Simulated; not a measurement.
The cluster C₄⁺. The state is a doublet with charge 1. Geometry PBE-D4/def2-TZVP, that of the neutral singlet; atoms count from 1.

Cartesian coordinates in Å:
```
C 0.208 -0.638 0.341
C -0.208 0.638 -0.341
C -0.685 -0.655 -0.808
C 0.685 0.655 0.808
```

The charge 1 doublet is spin-contaminated (final ⟨S²⟩ up to 0.97, 0.75 for a pure state). The structure comes from a short search, and lower isomers may exist.

(1) Estimate the Mulliken populations from the PBE0/def2-TZVP orbitals of the program.

(2) Where does the spin sit?

(3) And the Mayer bond orders between bonded heavy atoms (over 0.3)?

## Answers

(1) 
```
atom  charge (e)  spin (α − β)
  C1        0.19          0.12
  C2        0.19          0.12
  C3        0.38          0.59
  C4        0.23          0.16
```
Mulliken values and Mayer orders depend strongly on the basis.

(2) Summed by element: C 1.00, of 1 unpaired in all. Largest on single atoms: C3 0.59, C4 0.16, C1 0.12.

(3) C1–C2 0.97 (1.51 Å); C1–C3 1.27 (1.46 Å); C1–C4 1.05 (1.46 Å); C2–C3 1.27 (1.46 Å); C2–C4 1.05 (1.46 Å). Values over 0.3 also appear between atoms too far apart for a bond (C3–C4 0.39 at 2.49 Å); they arise where an orbital or an unpaired electron spreads over both atoms.
